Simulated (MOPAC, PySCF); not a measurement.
C$_{4}$H$_{6}$, SMILES `C1=CC1C`, neutral singlet in the gas phase. 

Cartesian coordinates (Å):
SMILES: C1C(C)C=1
```xyz
10

C     -1.2411    -0.3034    -0.1686
C      0.0926    -0.0714     0.5113
C      1.0672     0.9632     0.0204
C      1.3980    -0.2615    -0.2106
H     -1.1756    -0.0843    -1.2363
H     -2.0193     0.3337     0.2610
H     -1.5670    -1.3412    -0.0549
H      0.0711    -0.2793     1.5827
H      1.2844     2.0129    -0.0713
H      2.0897    -0.9687    -0.6337
```
Charge 0, multiplicity 1.

All levels are single points at this geometry (B3LYP-D3(BJ)/def2-TZVP); Pople sets use spherical d functions. Orbital energies aren't observables, and empty levels follow the basis.

```
level                            HOMO (eV)  LUMO (eV)  gap (eV)  dipole (D)  vertical IE, Delta-SCF (eV)
-------------------------------  ---------  ---------  --------  ----------  ---------------------------
PBE-D3(BJ)/def2-TZVP in PySCF        -6.08      -0.95      5.13        0.35                         9.45
TPSSh-D3(BJ)/def2-TZVP in PySCF      -6.55      -0.31      6.24        0.37                         9.39
B3LYP/3-21G in PySCF                 -6.83       0.52      7.36        0.42                            –
B3LYP/6-311+G** in PySCF             -7.03      -0.27      6.76        0.34                            –
B3LYP/6-31G* in PySCF                -6.71       0.51      7.22        0.41                         9.36
BP86/6-31G* in PySCF                 -5.87      -0.50      5.37        0.39                            –
PBE/6-31G* in PySCF                  -5.77      -0.41      5.37        0.39                         9.29
SVWN5/6-31G* in PySCF                -5.89      -0.62      5.27        0.37                         9.47
HF/3-21G in PySCF                    -9.64       4.90     14.53        0.48                            –
HF/6-31G* in PySCF                   -9.56       4.91     14.47        0.48                         8.29
HF/STO-3G in PySCF                   -8.25       8.93     17.17        0.45                            –
PM3 in MOPAC                        -10.20       1.06     11.26        0.33                            –
PM7 in MOPAC                        -10.25       0.84     11.09        0.22                            –
```
